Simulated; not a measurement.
**Nudged elastic band run: BClFH3**

input.yaml

```yaml
crystal:
  periodic: [false, false, false]
  atoms:
    - { symbol: B, position_ang: [-0.025574, 0.499034, 0.144953] }
    - { symbol: Cl, position_ang: [-0.07893, 0.957371, 1.837806] }
    - { symbol: H, position_ang: [1.021782, 0.340157, -0.417919] }
    - { symbol: F, position_ang: [-1.156791, 0.34173, -0.504714] }
    - { symbol: H, position_ang: [0.03575, -2.560114, 0.529724] }
    - { symbol: H, position_ang: [0.208963, -2.248778, 1.20145] }
basis:
  gaussian: { orbitals: def2-SVP }
hamiltonian:
  xc: b3lyp
  dispersion: d4
neb:
  order_check: false
  images: 7
  f_tol: 0.03
  max_iterations: 60
  final_atoms:
    - { symbol: B, position_ang: [0.0875294, -0.31568376, -0.50756518] }
    - { symbol: Cl, position_ang: [0.25361931, -0.16794745, 2.43120931] }
    - { symbol: H, position_ang: [0.91881107, 0.5504375, -0.62483589] }
    - { symbol: F, position_ang: [-1.18824073, 0.02590327, -0.5978014] }
    - { symbol: H, position_ang: [0.34632883, -1.49163168, -0.40991267] }
    - { symbol: H, position_ang: [-0.41284788, -1.27167789, 2.50020584] }
  initial_path:
    images:
      - { positions_ang: [[-0.025574, 0.499034, 0.144953], [-0.07893, 0.957371, 1.837806], [1.021782, 0.340157, -0.417919], [-1.156791, 0.34173, -0.504714], [0.03575, -2.560114, 0.529724], [0.208963, -2.248778, 1.20145]] }
      - { positions_ang: [[-0.01950413, 0.37784145, 0.11223552], [-0.05744726, 0.70439887, 1.93410372], [1.02307757, 0.26308199, -0.45957007], [-1.15430907, 0.2652552, -0.53885244], [0.04214622, -2.27316768, 0.50715738], [0.17123668, -2.00800984, 1.23622589]] }
      - { positions_ang: [[-0.01343427, 0.25664891, 0.07951803], [-0.03596452, 0.45142673, 2.03040145], [1.02437314, 0.18600698, -0.50122114], [-1.15182714, 0.18878041, -0.57299089], [0.04854244, -1.98622135, 0.48459076], [0.13351035, -1.76724168, 1.27100178]] }
      - { positions_ang: [[-0.0073644, 0.13545636, 0.04680055], [-0.01448178, 0.1984546, 2.12669917], [1.0256687, 0.10893198, -0.54287221], [-1.14934521, 0.11230561, -0.60712933], [0.05493867, -1.69927503, 0.46202414], [0.09578403, -1.52647352, 1.30577767]] }
      - { positions_ang: [[-0.00129454, 0.01426381, 0.01408307], [0.00700096, -0.05451753, 2.2229969], [1.02696427, 0.03185697, -0.58452328], [-1.14686328, 0.03583081, -0.64126777], [0.06133489, -1.41232871, 0.43945752], [0.0580577, -1.28570536, 1.34055356]] }
      - { positions_ang: [[0.02091145, -0.06822308, -0.11632899], [0.06865555, -0.08287501, 2.27505], [0.99992597, 0.1615021, -0.59460143], [-1.15720764, 0.03334893, -0.63040118], [0.13258337, -1.43215445, 0.22711497], [-0.05966869, -1.28219849, 1.63046663]] }
      - { positions_ang: [[0.04311743, -0.15070997, -0.24674106], [0.13031013, -0.11123249, 2.3271031], [0.97288767, 0.29114724, -0.60467958], [-1.16755201, 0.03086704, -0.61953458], [0.20383186, -1.45198019, 0.01477242], [-0.17739509, -1.27869163, 1.9203797]] }
      - { positions_ang: [[0.06532342, -0.23319686, -0.37715312], [0.19196472, -0.13958997, 2.37915621], [0.94584937, 0.42079237, -0.61475773], [-1.17789637, 0.02838516, -0.60866799], [0.27508034, -1.47180594, -0.19757013], [-0.29512149, -1.27518476, 2.21029277]] }
      - { positions_ang: [[0.0875294, -0.31568376, -0.50756518], [0.25361931, -0.16794745, 2.43120931], [0.91881107, 0.5504375, -0.62483589], [-1.18824073, 0.02590327, -0.5978014], [0.34632883, -1.49163168, -0.40991267], [-0.41284788, -1.27167789, 2.50020584]] }
```

Launched with:

```bash
$ dft run input.yaml --threads 1 --pin off --max-ram 2048MiB --backend cpu --events-out ev --progress --plain --runs-dir out
```

Output, in part (warnings, iteration lines, the closing report on the highest movable image, with atoms numbered from 0):

```
NEB end point (image 0): max|allowed force component| = 5.807e-3 eV/Å (the criterion of neb.relax_end_points is 1.000e-2)
NEB end point (image 8): max|allowed force component| = 8.385e-3 eV/Å (the criterion of neb.relax_end_points is 1.000e-2)
NEB iter   1: max|band force component| = 5.892e0 eV/Å  barrier→ = 2.6666 eV  barrier← = 1.8792 eV  Δτ_max = 0.1981 Å  (213 SCF iters)
NEB iter   2: max|band force component| = 2.384e0 eV/Å  barrier→ = 1.6352 eV  barrier← = 0.8478 eV  Δτ_max = 0.2000 Å  (217 SCF iters)
NEB iter   3: max|band force component| = 3.722e0 eV/Å  barrier→ = 1.6642 eV  barrier← = 0.8767 eV  Δτ_max = 0.0995 Å  (220 SCF iters)
NEB iter   4: max|band force component| = 1.161e0 eV/Å  barrier→ = 1.4364 eV  barrier← = 0.6490 eV  Δτ_max = 0.1444 Å  (196 SCF iters)
NEB iter   5: max|band force component| = 9.416e-1 eV/Å  barrier→ = 1.4744 eV  barrier← = 0.6869 eV  Δτ_max = 0.1311 Å  (206 SCF iters)
NEB iter   6: max|band force component| = 1.490e0 eV/Å  barrier→ = 1.4466 eV  barrier← = 0.6592 eV  Δτ_max = 0.0687 Å  (203 SCF iters)
NEB iter   7: max|band force component| = 5.125e-1 eV/Å  barrier→ = 1.4782 eV  barrier← = 0.6907 eV  Δτ_max = 0.0508 Å  (204 SCF iters)
NEB iter   8: max|band force component| = 2.682e-1 eV/Å  barrier→ = 1.4844 eV  barrier← = 0.6969 eV  CI = image 4  Δτ_max = 0.0236 Å  (204 SCF iters)
NEB iter   9: max|band force component| = 1.937e-1 eV/Å  barrier→ = 1.4819 eV  barrier← = 0.6945 eV  CI = image 4  Δτ_max = 0.0212 Å  (200 SCF iters)
NEB iter  10: max|band force component| = 1.039e-1 eV/Å  barrier→ = 1.4808 eV  barrier← = 0.6933 eV  CI = image 4  Δτ_max = 0.0085 Å  (171 SCF iters)
NEB iter  11: max|band force component| = 5.692e-2 eV/Å  barrier→ = 1.4802 eV  barrier← = 0.6927 eV  CI = image 4  Δτ_max = 0.0143 Å  (165 SCF iters)
NEB iter  12: max|band force component| = 6.929e-2 eV/Å  barrier→ = 1.4801 eV  barrier← = 0.6926 eV  CI = image 4  Δτ_max = 0.0071 Å  (168 SCF iters)
NEB iter  13: max|band force component| = 1.660e-1 eV/Å  barrier→ = 1.4800 eV  barrier← = 0.6926 eV  CI = image 4  Δτ_max = 0.0036 Å  (142 SCF iters)
NEB iter  14: max|band force component| = 3.770e-2 eV/Å  barrier→ = 1.4800 eV  barrier← = 0.6926 eV  CI = image 4  Δτ_max = 0.0072 Å  (140 SCF iters)
NEB iter  15: max|band force component| = 1.622e-2 eV/Å  barrier→ = 1.4800 eV  barrier← = 0.6926 eV  CI = image 4  Δτ_max = 0.0000 Å  (313 SCF iters)
Total energy: -15959.08249772 eV, -586.4854643367 hartree
Atom 0 at     0.010001    -0.281699     0.024571 Å, force    -0.001891     0.001320    -0.001050 eV/Å
Atom 1 at     0.023165     0.125320     2.134551 Å, force     0.000033    -0.000022     0.000609 eV/Å
Atom 2 at     1.055117     0.124186    -0.396160 Å, force     0.000098    -0.000497     0.000437 eV/Å
Atom 3 at    -1.167681     0.073036    -0.474961 Å, force     0.001020    -0.000252     0.000156 eV/Å
Atom 4 at     0.069801    -1.574441     0.265424 Å, force     0.000117    -0.000810     0.000459 eV/Å
Atom 5 at     0.014797    -1.137002     1.237875 Å, force     0.000624     0.000261    -0.000611 eV/Å
Dipole moment:     0.142995    -0.300707    -0.007842 e Å
```

The run converged. A vibrational analysis at the climbing image gives one clearly imaginary mode, 892i cm⁻¹: a first-order saddle point. The orbitals stay closed-shell, which can raise the energy where a bond breaks towards radicals; this wasn't checked here.

Final band (atoms are numbered from 1 in the order of the input):

```
image  path coordinate (Å)  energy (eV)  B1–Cl2 (Å)  H5–H6 (Å)  B1–H5 (Å)
    0                 0.00         0.00        1.75       0.76       3.08
    1                 0.53         0.03        1.76       0.76       2.60
    2                 1.06         0.21        1.78       0.76       2.14
    3                 1.59         0.77        1.87       0.80       1.65
    4                 2.11         1.48        2.15       1.07       1.32
    5                 2.65         1.01        2.59       1.56       1.22
    6                 3.18         0.83        2.93       2.06       1.21
    7                 3.71         0.79        2.96       2.65       1.21
    8                 4.24         0.79        2.95       3.02       1.21
```

The run took 65 s on 1 thread of AMD EPYC 9R45 96-Core Processor (Zen 5), with other jobs on the host, peak memory 0.13 GiB.
